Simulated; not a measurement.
Input (CCSD(T)/aug-cc-pV(D+d)Z): A basis named .json is the Basis Set Exchange file of that set.

Input:
```yaml
crystal:
  periodic: [false, false, false]
  atoms:
    - {symbol: C, position_ang: [-0.07275672, 1.12916893, 0.00212857]}
    - {symbol: S, position_ang: [-0.04234019, -0.64860717, -0.00102657]}
    - {symbol: H, position_ang: [1.30459006, -0.82487224, -0.00447189]}
    - {symbol: H, position_ang: [-1.11267682, 1.44681760, 0.00510357]}
    - {symbol: H, position_ang: [0.46310493, 1.48883727, 0.88953771]}
    - {symbol: H, position_ang: [0.45896518, 1.49191853, -0.88651564]}
basis:
  gaussian:
    orbitals: aug-cc-pV_D+d_Z.json
total_charge: 1
magnetization: {spin_polarized: true, initial_magnetization: 1}
correlation: {method: ccsd_t, electrons: outside_noble_gas}
output: {forces: true}
```

Output:

```
Functional definition: HF
integrals: 0.16 GiB planned
884 factors; integrals over basis functions are off by at most 1.2e-3 eV
mean field: 0.22 GiB planned
mean field evaluation 1: about -11899.9360 eV, gradient 2.4e1 eV
mean field evaluation 2: about -11899.9359 eV, gradient 2.4e1 eV
mean field evaluation 4: about -11902.9762 eV, gradient 2.2e0 eV
mean field evaluation 8: about -11903.0570 eV, gradient 2.2e-3 eV
mean field evaluation 16: about -11903.0559 eV, gradient 2.6e-1 eV
mean field evaluation 32: about -11900.2728 eV, gradient 1.0e-3 eV
mean field -11903.05699581 eV, -437.4292764141 hartree, gradient 2.2e-6 eV, S^2 0.765447; 1 other end points of the search recorded, 0 dependent functions left out
determinant -11903.05699581 eV, -437.4292764141 hartree, with singles and doubles -11911.41761593 eV, -437.7365235367 hartree
determinant -11900.27276090 eV, -437.3269576686 hartree, with singles and doubles -11908.71474370 eV, -437.6371948140 hartree
6 core orbitals not correlated
reference -11903.05699581 eV, -437.4292764141 hartree; 7, 6 occupied and 78, 79 virtual orbitals, 884 factors
densities: 0.86 GiB planned
second order -7.27145898 eV of doubles, -0.00000000 eV of singles
coupled cluster: 0.56 GiB planned
cycle   1  -8.33715491 eV  change   -3.2e-1 eV  update   1.8e-2
cycle   2  -8.35150944 eV  change   -1.4e-2 eV  update   4.5e-3
cycle   3  -8.35346648 eV  change   -2.0e-3 eV  update   1.5e-3
cycle   4  -8.35396873 eV  change   -5.0e-4 eV  update   4.8e-4
cycle   5  -8.35407247 eV  change   -1.0e-4 eV  update   2.1e-4
cycle   6  -8.35417645 eV  change   -1.0e-4 eV  update   1.0e-4
cycle   7  -8.35422464 eV  change   -4.8e-5 eV  update   3.7e-5
cycle   8  -8.35422756 eV  change   -2.9e-6 eV  update   1.1e-5
cycle   9  -8.35422415 eV  change    3.4e-6 eV  update   3.4e-6
cycle  10  -8.35422342 eV  change    7.3e-7 eV  update   1.1e-6
perturbative correction -0.25687860 eV, -0.0094401145 hartree
the calculation of the forces begins
Total energy: -11911.66809783 eV, -437.7457285766 hartree
Atom 0 at    -0.072757     1.129169     0.002129 Å, force     0.158935     0.194948    -0.000032 eV/Å
Atom 1 at    -0.042340    -0.648607    -0.001027 Å, force    -0.171445    -0.493130    -0.000456 eV/Å
Atom 2 at     1.304590    -0.824872    -0.004472 Å, force     0.160289     0.002840    -0.000369 eV/Å
Atom 3 at    -1.112677     1.446818     0.005104 Å, force    -0.452611     0.119874     0.001263 eV/Å
Atom 4 at     0.463105     1.488837     0.889538 Å, force     0.153196     0.087153     0.334583 eV/Å
Atom 5 at     0.458965     1.491919    -0.886516 Å, force     0.151636     0.088314    -0.334990 eV/Å
Dipole moment:     0.216125     0.062137    -0.000396 e Å
```
